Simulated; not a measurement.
Born–Oppenheimer molecular dynamics of CH₈OSi (11 atoms, charge 0, multiplicity 1). It starts at the highest image of a converged band. Of that band: Neighbouring images differ by up to 1.8 eV, so the band resolves the path poorly. A vibrational analysis at the climbing image gives one clearly imaginary mode, 1157i cm⁻¹: a first-order saddle point.

All numbers below come from an electronic-structure code, RKS B3LYP-D4/def2-SVP.

```
ensemble                      : NVE (velocity Verlet)
time step                     : 0.5 fs
steps asked                   : 200
starting velocities drawn for : 300 K
seed                          : 5750
```

First frame:

```xyz
11
Properties=species:S:1:pos:R:3
Si -0.204 0.063 -0.019
C -0.066 -0.159 2.224
H -0.756 -0.606 2.971
H 0.744 -0.896 2.118
H 0.357 0.755 2.672
H 1.109 0.768 0.078
H -0.667 0.512 -1.391
H -0.130 -1.417 -0.189
O -1.858 0.696 0.671
H -2.704 0.399 0.292
H -1.389 0.237 1.565
```

Q: How far do the bonds stretch over the last three quarters of this one trajectory? (Pairs bonded in most of those frames.)

A: 
```csv
bond,mean (Å),spread (Å),shortest,longest
Si1–H6,1.492,0.009,1.47,1.51
Si1–H7,1.498,0.012,1.48,1.52
Si1–H8,1.495,0.047,1.43,1.57
Si1–O9,1.689,0.096,1.54,1.84
C2–H3,1.110,0.048,1.03,1.19
C2–H4,1.110,0.051,1.02,1.21
C2–H5,1.106,0.035,1.05,1.16
C2–H11,1.116,0.069,0.99,1.23
O9–H10,0.966,0.007,0.95,0.98
```

Mean temperature of the second half: 2217 K. The conserved energy stayed within 0.43 meV per atom of its start (net change -0.31 meV per atom), so the integration is sound. The kinetic energy rose, since the run started high on the potential surface and went downhill. It ends in pieces (CH4 + H4OSi), so much of that is their flight and rotation, not heat. A run of 0.1 ps of so small a system gives no equilibrium averages. The orbitals stay closed-shell, which can raise the energy where a bond breaks towards radicals; this wasn't checked here.

The run took 3.7 min on 2 threads of AMD EPYC 7B13 (Zen 3), with other jobs on the host, peak memory 0.18 GiB.
